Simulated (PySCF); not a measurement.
# C5H13N: runs on many settings

Which settings matter for C5H13N (`CCN(C)CC`)?

Computed with PySCF 2.14.0, with density-fitted response routines of our own, on a single molecule, in the gas phase or a continuum. Atoms count from 0, in the outputs and in this text.

## Step 1: Starting geometry

19 atoms, charge 0, multiplicity 1; geometry from: GFN2-xTB.

Bonds of the start (Å): C0–C1 1.53, C1–N2 1.46, N2–C3 1.45, N2–C4 1.45, C4–C5 1.53, C0–H6 1.09, C0–H7 1.09, C0–H8 1.09, C1–H9 1.09, C1–H10 1.10, C3–H11 1.09, C3–H12 1.10, C3–H13 1.09, C4–H14 1.09, C4–H15 1.11, C5–H16 1.09, C5–H17 1.09, C5–H18 1.09.

## Step 2: Shielding tensors: PW91/pcSseg-1

What the job is given:

```
{"job": {"kind": "nmr", "xc": "PW91", "basis": "pcSseg-1", "pop": false, "grid": 3, "scf": {"conv": 1e-11}}, "charge": 0, "multiplicity": 1}
C     -1.843106    -1.409978     0.177963
C     -1.443575    -0.007945    -0.272053
N     -0.124526     0.359826     0.220221
C      0.035574     1.794623     0.316525
C      0.951638    -0.247628    -0.547041
C      2.234518    -0.365446     0.270242
H     -2.880550    -1.600934    -0.085588
H     -1.732004    -1.491107     1.255524
H     -1.226898    -2.173234    -0.289598
H     -2.160518     0.702304     0.147588
H     -1.506110     0.065820    -1.372454
H      1.003861     2.018742     0.758064
H     -0.026369     2.299070    -0.662509
H     -0.736775     2.201823     0.967849
H      0.636795    -1.252145    -0.833603
H      1.151535     0.318672    -1.475439
H      2.675698     0.607867     0.467033
H      2.018544    -0.845818     1.220440
H      2.962463    -0.965263    -0.270625
```

Method: GIAO PW91/pcSseg-1 NMR shielding, non-relativistic, gas phase.

On the command line:

```bash
OMP_NUM_THREADS=1 python probes_run.py task.json out
```

This one command runs all jobs of the session in turn.

Standard output:

```text
final grid: 212000 points
cycle   1  E = -252.8347202516  dE =  2.528e-01  |g| = 6.213e-01  |ddm| = 3.619e+00
cycle   2  E = -252.6664754919  dE =  1.682e-01  |g| = 9.996e-01  |ddm| = 2.055e+00
cycle   3  E = -252.9400582757  dE = -2.736e-01  |g| = 1.437e-01  |ddm| = 1.512e+00
cycle   4  E = -252.9440299850  dE = -3.972e-03  |g| = 4.702e-02  |ddm| = 1.767e-01
cycle   5  E = -252.9444672324  dE = -4.372e-04  |g| = 6.560e-03  |ddm| = 4.521e-02
cycle   6  E = -252.9444739959  dE = -6.764e-06  |g| = 3.378e-03  |ddm| = 7.993e-03
cycle   7  E = -252.9444766505  dE = -2.655e-06  |g| = 4.672e-04  |ddm| = 2.900e-03
cycle   8  E = -252.9444767035  dE = -5.298e-08  |g| = 1.059e-04  |ddm| = 5.609e-04
cycle   9  E = -252.9444767064  dE = -2.886e-09  |g| = 2.464e-05  |ddm| = 1.555e-04
cycle  10  E = -252.9444767065  dE = -1.274e-10  |g| = 1.026e-05  |ddm| = 2.829e-05
cycle  11  E = -252.9444767066  dE = -2.217e-11  |g| = 2.332e-06  |ddm| = 9.583e-06
cycle  12  E = -252.9444767066  dE = -2.728e-12  |g| = 3.657e-07  |ddm| = 3.133e-06
converged SCF energy = -252.9444767066

GIAO shielding tensors (ppm)
atom      isotropic    diamagn.    paramagn.     s11        s22        s33       span
  0 C      164.551     246.796     -82.245    143.953    166.442    183.260     39.307
  1 C      123.098     247.588    -124.490     97.825    106.952    164.518     66.693
  2 N      193.212     323.497    -130.285    174.157    175.403    230.077     55.921
  3 C      135.110     247.699    -112.589    103.132    121.860    180.339     77.207
  4 C      128.218     248.884    -120.666     95.018    125.889    163.745     68.728
  5 C      164.367     246.767     -82.400    143.600    165.449    184.053     40.453
  6 H       30.685      28.430       2.255     26.439     27.905     37.710     11.270
  7 H       30.605      30.667      -0.062     26.969     28.816     36.030      9.061
  8 H       30.380      31.283      -0.903     26.043     30.158     34.940      8.897
  9 H       29.243      32.165      -2.923     23.822     29.852     34.053     10.231
 10 H       29.381      31.658      -2.277     25.642     28.656     33.846      8.204
 11 H       28.825      31.887      -3.061     23.778     27.858     34.840     11.062
 12 H       29.781      30.689      -0.907     26.378     27.051     35.915      9.537
 13 H       29.244      31.213      -1.969     24.957     27.295     35.480     10.524
 14 H       28.938      33.935      -4.997     23.588     30.441     32.786      9.198
 15 H       29.859      32.173      -2.314     25.807     29.529     34.242      8.435
 16 H       30.268      30.574      -0.306     25.767     29.603     35.433      9.666
 17 H       30.697      30.857      -0.160     26.810     29.091     36.190      9.380
 18 H       30.597      28.857       1.740     26.448     27.907     37.436     10.988
```

It took 46 s on 1 thread of Arm Neoverse V1, shared host; peak memory 0.64 GiB.

Shifts follow as δ = σ(reference) − σ, with reference shieldings (ppm) from runs at the same level and on the same kind of geometry: ¹H TMS 31.65, ¹³C TMS 181.5, ¹⁵N NH3 266.9. The references are single molecules in the gas phase, so shifts against H2O, NH3, PH3, H3PO4 or CFCl3 are not on the usual liquid scales and can be off by tens of ppm. Atoms listed in one row are averaged.

```
                    atoms                              environment  σ (ppm)  δ (ppm)
                   C1, C4                      sp3 CH2 bonded to N    125.7     55.8
                       C3                methyl carbon bonded to N    135.1     46.4
                   C0, C5                            methyl carbon    164.5     17.0
            H11, H12, H13  hydrogen on a methyl carbon bonded to N    29.28     2.37
        H9, H10, H14, H15       hydrogen on an sp3 CH2 bonded to N    29.36     2.30
H6, H7, H8, H16, H17, H18              hydrogen on a methyl carbon    30.54     1.11
                       N2                           amine nitrogen    193.2     73.7
```

The fields below are evaluated on a grid from the run's orbitals.

Frontier orbitals at PW91/pcSseg-1, with the share of their density that lies nearest to each atom:

```
orbital  energy (eV)                                                 lies on
   HOMO        -4.74                   N2 63 %; H10, H12, H15 about 7 % each
   LUMO         0.62  H9, H13, H14 about 10 % each; 6 H atoms about 6 % each
```

ELF in a plane through or near 8 of the atoms.

Ten even steps from '0' (0.00) to '9' (1.00):
```
0000000000000000000000000000
0000000000000000000000000000
0000000000000000000000000000
0000000000000121000000000000
0000000000012455000000000000
0000000167645775006730000000
0000000199952462079981000000
0000000038862761399980000000
0000047510026437668710000000
0000299981026328626413530000
0000289996757764488589993000
0000037831874310162299995000
0000015852543420388679982000
0000059997201420699931210000
0000049995000100699930000000
0000003541000000156300000000
0000000000000000000000000000
0000000000000000000000000000
0000000000000000000000000000
0000000000000000000000000000
```
The map spans 11.6 Å across and 9.9 Å up, centred on the molecule. Atoms in the plane (x, y in Å): C0 (2.2, -0.8), N2 (0.0, 0.4), C3 (-0.6, 1.7), C5 (-2.0, -1.0), H6 (3.2, -0.7), H8 (1.8, -1.7), H9 (1.9, 1.3), H16 (-2.8, -0.2).

On the surface of density 0.002 e/bohr³ the electrostatic potential runs from -1.26 V near N2 to 0.56 V near H14.

## Step 3: Shielding tensors: PBE0/def2-SVPD

The job, as its differences from that of step 2:

```diff
@@ -1,2 +1,2 @@
-{"job": {"kind": "nmr", "xc": "PW91", "basis": "pcSseg-1", "pop": false, "grid": 3, "scf": {"conv": 1e-11}}, "charge": 0, "multiplicity": 1}
+{"job": {"kind": "nmr", "xc": "PBE0", "basis": "def2-SVPD", "pop": true, "scf": {"damp": 0.1}}, "charge": 0, "multiplicity": 1}
 C     -1.843106    -1.409978     0.177963
```

With the program's defaults for keys left out, this is: GIAO PBE0/def2-SVPD NMR shielding, non-relativistic, gas phase.

Standard output:

```text
damping 0.10 in the first 6 cycles
final grid: 136872 points
cycle   1  E = -252.5785845614  dE =  3.513e-01  |g| = 3.792e-01  |ddm| = 5.904e+00
cycle   2  E = -252.5877897214  dE = -9.205e-03  |g| = 3.502e-01  |ddm| = 1.229e+00
cycle   3  E = -252.5884143231  dE = -6.246e-04  |g| = 3.535e-01  |ddm| = 1.022e+00
cycle   4  E = -252.5825060752  dE =  5.908e-03  |g| = 3.874e-01  |ddm| = 1.132e+00
cycle   5  E = -252.5722639427  dE =  1.024e-02  |g| = 4.508e-01  |ddm| = 1.246e+00
cycle   6  E = -252.5079458982  dE =  6.432e-02  |g| = 6.844e-01  |ddm| = 1.906e+00
cycle   7  E = -252.3827696060  dE =  1.252e-01  |g| = 1.041e+00  |ddm| = 2.494e+00
cycle   8  E = -252.6192241257  dE = -2.365e-01  |g| = 5.775e-02  |ddm| = 1.308e+00
cycle   9  E = -252.6199014172  dE = -6.773e-04  |g| = 3.209e-02  |ddm| = 1.198e-01
cycle  10  E = -252.6201347920  dE = -2.334e-04  |g| = 1.778e-03  |ddm| = 4.430e-02
cycle  11  E = -252.6201354454  dE = -6.533e-07  |g| = 1.020e-03  |ddm| = 6.207e-03
cycle  12  E = -252.6201357049  dE = -2.596e-07  |g| = 1.719e-04  |ddm| = 2.131e-03
cycle  13  E = -252.6201357125  dE = -7.575e-09  |g| = 4.511e-05  |ddm| = 6.175e-04
cycle  14  E = -252.6201357131  dE = -5.455e-10  |g| = 8.793e-06  |ddm| = 1.380e-04
converged SCF energy = -252.6201357131

GIAO shielding tensors (ppm)
atom      isotropic    diamagn.    paramagn.     s11        s22        s33       span
  0 C      179.749     258.887     -79.137    162.044    182.557    194.646     32.602
  1 C      141.745     265.286    -123.542    119.098    126.458    179.677     60.579
  2 N      217.525     314.001     -96.476    201.059    201.631    249.886     48.827
  3 C      152.269     257.474    -105.205    123.927    140.377    192.504     68.577
  4 C      146.355     263.741    -117.386    117.041    143.000    179.025     61.984
  5 C      179.924     261.195     -81.271    161.668    182.086    196.018     34.350
  6 H       30.921      22.716       8.205     26.582     28.028     38.153     11.570
  7 H       30.807      34.302      -3.495     27.007     29.016     36.398      9.391
  8 H       30.590      36.107      -5.517     26.026     30.446     35.298      9.273
  9 H       29.455      35.771      -6.316     23.932     29.990     34.443     10.511
 10 H       29.543      37.042      -7.499     25.630     28.786     34.214      8.584
 11 H       29.047      39.187     -10.141     23.863     28.263     35.013     11.150
 12 H       29.908      30.273      -0.365     26.493     27.085     36.147      9.653
 13 H       29.491      33.251      -3.760     25.183     27.479     35.812     10.630
 14 H       29.116      44.042     -14.926     23.553     30.750     33.046      9.493
 15 H       29.954      36.261      -6.307     25.749     29.420     34.693      8.944
 16 H       30.518      32.274      -1.756     25.871     29.855     35.827      9.956
 17 H       30.903      35.718      -4.816     26.843     29.291     36.574      9.732
 18 H       30.849      23.973       6.876     26.627     28.034     37.886     11.260
```

It took 40 s on 1 thread of Arm Neoverse V1, shared host; peak memory 0.82 GiB.

In short: δ C1 50.1, C3 41.9, C0 14.3, N2 51.7, H11 2.39, H9 2.36 ppm (means over like atoms).

[end of part 1 of 3]
